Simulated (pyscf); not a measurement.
HN=SiH₂ + NH₂• → [HN=SiH]• + NH₃ (hydrogen abstraction; doublet surface; H–Si broken, H–N formed). Single points on ωB97X-D3(BJ)/def2-SVP structures (PySCF, gas phase). Correlated levels are frozen-core, on RHF or UHF. ΔMP2 is the change of the MP2 total energy from the triple- to the quadruple-zeta basis. Energies in eV from the separated reactants.

```tsv
level	barrier	reaction energy
PBE/def2-TZVP	-0.26	-1.46
r²SCAN/def2-TZVP	-0.07	-1.26
PBE0-D3(BJ)/def2-TZVP	-0.05	-1.30
ωB97M-D3(BJ)/def2-TZVP	0.11	-1.25
CCSD/def2-TZVPP	0.26	-1.15
CCSD(T)/def2-TZVPP	0.18	-1.21
CCSD(T)/def2-TZVPP + ΔMP2(QZVPP)	0.15	-1.24
```

At PBE, r²SCAN, PBE0-D3(BJ) this geometry lies under the reactants; that is no barrier but a single point on another level's saddle; such a level's own saddle was not searched. The reactants may also form a dative adduct at HN=SiH₂; it and routes through it were not searched. The same reactants have a lower exit, to •HN–SiH₂–NH₂ (no saddle found, reaction energy -2.84 eV at ωB97M-D3(BJ)/def2-TZVP, against -1.25 eV here). HN=SiH₂ lies 0.79 eV over its isomer H₂N–SiH: [singlet] (electronic energy, ωB97M-D3(BJ)/def2-TZVP). This is the saddle that the search found; another between the same sides may lie lower. The angle at the transferred H is 167°. The CCSD(T) − MP2 part came from the unnamed code, without density fitting, on the same reference. An open-shell T1 diagnostic exceeds 0.045.
